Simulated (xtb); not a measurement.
**NH3S (Thiohydroxylamine) at GFN2-xTB**

Aim: vibrational wavenumbers of NH3S (Thiohydroxylamine). 

The calculation is run with xtb 6.7.1.

7 further runs of the same task are left out: 7 set aside as unsound or not needed.

## 1. The structure to begin with

NH3S: 5 atoms, total charge 0, spin state singlet. SMILES: `NS`. Geometry: optimised at GFN2-xTB. This is one conformer, not always the lowest.

Bond lengths: N1–S2 1.719 Å, N1–H3 1.015 Å, N1–H4 1.015 Å, S2–H5 1.338 Å. Angles: N1–S2–H5 95.5°, S2–N1–H3 109.8°, S2–N1–H4 109.8°, H3–N1–H4 108.8°.

## 2. The harmonic vibrations at GFN2-xTB

The input, xtb.inp:

```
$hess
   step=0.01
$end
```

The input, coord:

```
$coord
     -0.306570269198     -0.958620268500     -0.438133001994  n
      0.318777899963      1.802553058497      1.153696696345  s
      0.026304987655     -2.458344715526      0.709800029671  h
     -2.145538350116     -0.991577092114     -0.980937934032  h
      2.107044628958      2.605989017643     -0.444444687251  h
$end
```

Command:

```sh
$ xtb --hess --chrg 0 --gfn 2 -I xtb.inp -P 1 -- coord > xtb.out 2> xtb.err
```

The log of the run:

```text
* xtb version 6.7.1
[...]
          :  # basis functions                  17          :
[...]
          :  # electrons                        14          :
[...]
          :  Hamiltonian                  GFN2-xTB          :
[...]
          :  net charge                          0          :
          :  unpaired electrons                  0          :
[...]
   *** convergence criteria satisfied after 10 iterations ***
[...]
         ::                     SUMMARY                     ::
         :::::::::::::::::::::::::::::::::::::::::::::::::::::
         :: total energy              -7.665361026107 Eh    ::
         :: gradient norm              0.000035982250 Eh/a0 ::
         :: HOMO-LUMO gap              4.206822265524 eV    ::
         ::.................................................::
         :: SCC energy                -7.716249255957 Eh    ::
         :: -> isotropic ES            0.010290718449 Eh    ::
         :: -> anisotropic ES         -0.000814951774 Eh    ::
         :: -> anisotropic XC          0.008130020922 Eh    ::
         :: -> dispersion             -0.001374900101 Eh    ::
         :: repulsion energy           0.050888229849 Eh    ::
         :: add. restraining           0.000000000000 Eh    ::
         :: total charge               0.000000000000 e     ::
         :::::::::::::::::::::::::::::::::::::::::::::::::::::
[...]
         7        2.0000           -0.3746450             -10.1946 (HOMO)
         8                         -0.2200466              -5.9878 (LUMO)
[...]
     #   Z          covCN         q      C6AA      α(0)
     1   7 n        2.631    -0.278    27.195     7.745
     2  16 s        1.838    -0.206   149.817    20.601
     3   1 h        0.862     0.164     1.307     1.791
     4   1 h        0.862     0.164     1.307     1.791
     5   1 h        0.922     0.156     1.355     1.820
[...]
     #   Z sym  total        # sym  WBO       # sym  WBO       # sym  WBO
 ---------------------------------------------------------------------------
     1   7 n    3.118 --     2 s    1.182     3 h    0.960     4 h    0.960
     2  16 s    2.161 --     1 n    1.182     5 h    0.957
     3   1 h    0.973 --     1 n    0.960
     4   1 h    0.973 --     1 n    0.960
     5   1 h    0.976 --     2 s    0.957
 ---------------------------------------------------------------------------
[...]
molecular dipole:
                 x           y           z       tot (Debye)
 q only:       -0.001      -0.266      -0.229
   full:       -0.133      -0.484      -0.248       1.423
molecular quadrupole (traceless):
[...]
 projected vibrational frequencies (cm⁻¹)
eigval :       -0.00    -0.00     0.00     0.00     0.00     0.00
eigval :      278.76   716.68   884.67   961.36  1031.89  1501.66
eigval :     2374.10  3370.02  3398.88
 reduced masses (amu)
   1: 15.46   2: 24.29   3: 27.78   4: 18.81   5: 15.88   6:  8.38   7:  1.66   8: 17.36
   9:  3.35  10:  4.45  11:  2.39  12:  1.87  13:  2.00  14:  1.49  15:  2.12
 IR intensities (km·mol⁻¹)
   1:  0.78   2:  0.15   3:  1.21   4:  1.22   5:  0.82   6:  0.62   7: 85.33   8:117.41
[...]
         ::                  THERMODYNAMIC                  ::
         :::::::::::::::::::::::::::::::::::::::::::::::::::::
         :: total free energy          -7.656182470287 Eh   ::
         ::.................................................::
         :: total energy               -7.665361026120 Eh   ::
         :: zero point energy           0.033074497714 Eh   ::
         :: G(RRHO) w/o ZPVE           -0.023895941881 Eh   ::
         :: G(RRHO) contrib.            0.009178555832 Eh   ::
         :::::::::::::::::::::::::::::::::::::::::::::::::::::
[...]
          | TOTAL ENERGY               -7.665361026120 Eh   |
          | TOTAL ENTHALPY             -7.627818640465 Eh   |
          | TOTAL FREE ENERGY          -7.656182470287 Eh   |
          | GRADIENT NORM               0.000036505925 Eh/α |
[...]
```

Standard error:

```text
normal termination of xtb
```

It took 0.033 s on 1 thread of AMD EPYC 9R45 (Zen 5), shared host.

## 3. What came out

At GFN2-xTB:

| quantity | value |
| --- | --- |
| total energy | -7.66536 Eh |
| dipole moment | 1.42 D |
| HOMO energy | -10.19 eV |
| LUMO energy | -5.99 eV |
| HOMO–LUMO gap | 4.21 eV |
| dispersion energy | -3.61 kJ/mol |
| mean polarisability (D4 model) | 33.7 bohr³ |
| lowest harmonic wavenumber | 279 cm⁻¹ |
| highest harmonic wavenumber | 3399 cm⁻¹ |
| zero-point energy | 86.8 kJ/mol |

**Reading.** All 9 modes are real, so the shape is a minimum at this level. Mulliken charges run from -0.28 on N1 to +0.16 on H4.
